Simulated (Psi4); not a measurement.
# C3H2O− (SMILES [O-][C]1C=C1): UPW6B95/def2-SV(P) (sfX2C, density fitting)

Aim: the electrostatic solvation energy at fixed shape (C-PCM, chloroform) of C3H2O− at UPW6B95/def2-SV(P) (sfX2C, density fitting), from 2 runs. 

The results are computed with Psi4 1.11.

2 further runs of the same task are left out: 2 set aside as unsound or not needed.

### 1 Starting point

C3H2O− has 6 atoms, charge -1, and is taken as a doublet. As SMILES, `[O-][C]1C=C1`. The coordinates come from a GFN2-xTB relaxation.

Bond lengths: O1–C2 1.238 Å, C2–C3 1.412 Å, C2–C4 1.410 Å, C3–C4 1.485 Å, C3–H5 1.094 Å, C4–H6 1.093 Å. Angles: O1–C2–C3 148.2°, O1–C2–C4 148.2°, C3–C2–C4 63.5°, C2–C3–C4 58.2°, C2–C4–C3 58.3°, C2–C3–H5 130.6°, C4–C3–H5 131.6°, C2–C4–H6 130.9°, C3–C4–H6 131.9°.

### 2 A single-point energy at UPW6B95/def2-SV(P) (sfX2C, density fitting)

The input, job.dat:

```
memory 1600 mb

molecule {
  -1 2
  O      0.414620    -1.583530     1.109650
  C      0.070660    -0.676800     0.340290
  C      0.291900     0.022300    -0.866390
  C     -0.838520     0.357820     0.037090
  H      1.152460     0.608270    -1.201790
  H     -1.091120     1.271950     0.581150
  symmetry c1
}

set basis def2-SV(P)
set reference uks
set scf_type df
set relativistic x2c

result, w = energy('pw6b95', return_wfn=True)
print_variables()
```

Run with:

```sh
$ psi4 job.dat job.out -n 1
```

job.out, cut to the lines that bear on the results:

```text
[...]
  Running in c1 symmetry.
[...]
  Nuclear repulsion =   94.329176077235644
[...]
  Multiplicity = 2
[...]
  Nalpha       = 15
  Nbeta        = 14
[...]
    Number of basis functions: 60
[...]
    WARNING: The X2C and Dirac Hamiltonians have substatially different eigenvalues!
             This is probably caused by the recontraction of the basis set.
[...]
   @DF-UKS iter   1:  -190.49727929576770   -1.33087e-01   1.23603e-02 DIIS/ADIIS
[...]
   @DF-UKS iter  10:  -190.79859247570292   -2.59513e-08   6.56714e-07 DIIS
[...]
   @S^2 Observed:                7.648140982E-01
[...]
    Orbital Energies [Eh]
    ---------------------
    Alpha Occupied:
       1A    -19.050390     2A    -10.153275     3A    -10.076524
       4A    -10.076310     5A     -0.793828     6A     -0.642152
       7A     -0.366729     8A     -0.317691     9A     -0.241081
      10A     -0.191257    11A     -0.187172    12A     -0.114276
      13A     -0.059451    14A     -0.020177    15A      0.065153
    Alpha Virtual:
      16A      0.250646    17A      0.310970    18A      0.312472
      19A      0.420794    20A      0.428702    21A      0.489109
      22A      0.589045    23A      0.662929    24A      0.685563
      25A      0.731759    26A      0.746455    27A      0.755081
[...]
  @DF-UKS Final Energy:  -190.79859247570292
   => Energetics <=
    Nuclear Repulsion Energy =             94.3291760772356440
    One-Electron Energy =                -451.8863986318420984
    Two-Electron Energy =                 185.9039539390367963
    DFT Exchange-Correlation Energy =     -19.1453238601332423
    Empirical Dispersion Energy =           0.0000000000000000
    VV10 Nonlocal Energy =                  0.0000000000000000
    Total Energy =                       -190.7985924757029181
[...]
 Multipole Moments:
 ------------------------------------------------------------------------------------
     Multipole            Electronic (a.u.)      Nuclear  (a.u.)        Total (a.u.)
 ------------------------------------------------------------------------------------
 L = 1.  Multiply by 2.5417464519 to convert [e a0] to [Debye]
 Dipole X            :          0.2524334            0.0253159            0.2777493
 Dipole Y            :         -2.2623438            2.6945073            0.4321635
 Dipole Z            :          1.1635369           -0.9682148            0.1953221
 Magnitude           :                                                    0.5496005
[...]
```

Run time: 7.5 s. Hardware: 1 thread of INTEL XEON PLATINUM 8581C at 2.10GHz (Emerald Rapids), shared host; peak memory 0.72 GiB.

### 3 The energy at UPW6B95/def2-SV(P) (sfX2C, density fitting, C-PCM chloroform)

The input, c3h2o.inp:

```
memory 1.6 GB

molecule mol {
  -1 2
  O
  C 1 1.237894
  C 2 1.412007 1 148.23906
  C 2 1.410311 1 148.22219 3 177.15141
  H 3 1.093809 2 130.58358 1 -61.82252
  H 4 1.093363 2 130.94323 1 61.51099
  symmetry c1
}

set {
  basis def2-SV(P)
  reference uks
  scf_type df
  relativistic x2c
  pcm true
}

pcm = {
  Units = Angstrom
  Medium {
    SolverType = CPCM
    Solvent = Chloroform
  }
  Cavity {
    Type = GePol
    RadiiSet = UFF
    Scaling = False
    Area = 0.3
    Mode = Implicit
  }
}

energy_value, wavefunction = energy('pw6b95', return_wfn=True)
```

Run with:

```sh
$ psi4 -i c3h2o.inp -o c3h2o.out -n 1
```

c3h2o.out, cut to the lines that bear on the results:

```text
[...]
  Running in c1 symmetry.
[...]
  Nuclear repulsion =   94.329188623834028
[...]
  Multiplicity = 2
[...]
  Nalpha       = 15
  Nbeta        = 14
[...]
    Number of basis functions: 60
[...]
   @DF-UKS iter   1:  -190.59132882054109   -2.26911e-01   1.22291e-02 DIIS/ADIIS
[...]
   @DF-UKS iter  10:  -190.88104054857831   -8.53115e-09   3.71077e-07 DIIS
[...]
   @S^2 Observed:                7.644392403E-01
[...]
    Orbital Energies [Eh]
    ---------------------
    Alpha Occupied:
       1A    -19.211086     2A    -10.310751     3A    -10.229049
       4A    -10.228841     5A     -0.955110     6A     -0.797516
       7A     -0.517739     8A     -0.467808     9A     -0.401555
      10A     -0.350332    11A     -0.344291    12A     -0.270657
      13A     -0.217867    14A     -0.178916    15A     -0.090158
    Alpha Virtual:
      16A      0.102308    17A      0.174307    18A      0.182023
      19A      0.268892    20A      0.269726    21A      0.335692
      22A      0.434162    23A      0.508109    24A      0.532311
      25A      0.575838    26A      0.586957    27A      0.599331
[...]
  @DF-UKS Final Energy:  -190.88104054857831
   => Energetics <=
    Nuclear Repulsion Energy =             94.3291886238340282
    One-Electron Energy =                -452.0556490653628430
    Two-Electron Energy =                 186.0805971919813828
    DFT Exchange-Correlation Energy =     -19.1514761126612640
    Empirical Dispersion Energy =           0.0000000000000000
    VV10 Nonlocal Energy =                  0.0000000000000000
    PCM Polarization Energy =              -0.0837011863695926
    Total Energy =                       -190.8810405485783122
[...]
 Multipole Moments:
 ------------------------------------------------------------------------------------
     Multipole            Electronic (a.u.)      Nuclear  (a.u.)        Total (a.u.)
 ------------------------------------------------------------------------------------
 L = 1.  Multiply by 2.5417464519 to convert [e a0] to [Debye]
 Dipole X            :          0.5556700           -1.2651653           -0.7094954
 Dipole Y            :         -0.0107001            0.0347764            0.0240763
 Dipole Z            :         -2.2625779            2.5683844            0.3058065
 Magnitude           :                                                    0.7729689
[...]
```

Run time: 8.7 s. Hardware: 1 thread of INTEL XEON PLATINUM 8581C at 2.10GHz (Emerald Rapids), shared host; peak memory 0.73 GiB.

### 4 Summary of results

At UPW6B95/def2-SV(P) (sfX2C, density fitting):

```
                                             quantity          value
                              gas phase: total energy  -190.79859 Eh
        gas phase: HOMO energy (highest over α and β)        1.77 eV
         gas phase: LUMO energy (lowest over α and β)        5.55 eV
                                      gas phase: ⟨S²⟩          0.765
                      C-PCM, chloroform: total energy  -190.88104 Eh
C-PCM, chloroform: HOMO energy (highest over α and β)       -2.45 eV
 C-PCM, chloroform: LUMO energy (lowest over α and β)        1.33 eV
        C-PCM, chloroform: solvent term in the energy  -219.8 kJ/mol
                              C-PCM, chloroform: ⟨S²⟩          0.764
     energy change from gas to solvent at fixed shape      -2.244 eV
```

**Reading.** The solvent model (C-PCM, chloroform) lowers the energy by 2.24 eV (−216 kJ/mol) at the same shape. It holds the electrostatic part alone, without cavity or dispersion terms. The HOMO (gas phase) lies at positive energy, 1.77 eV; only total energies tell whether the electron is bound.
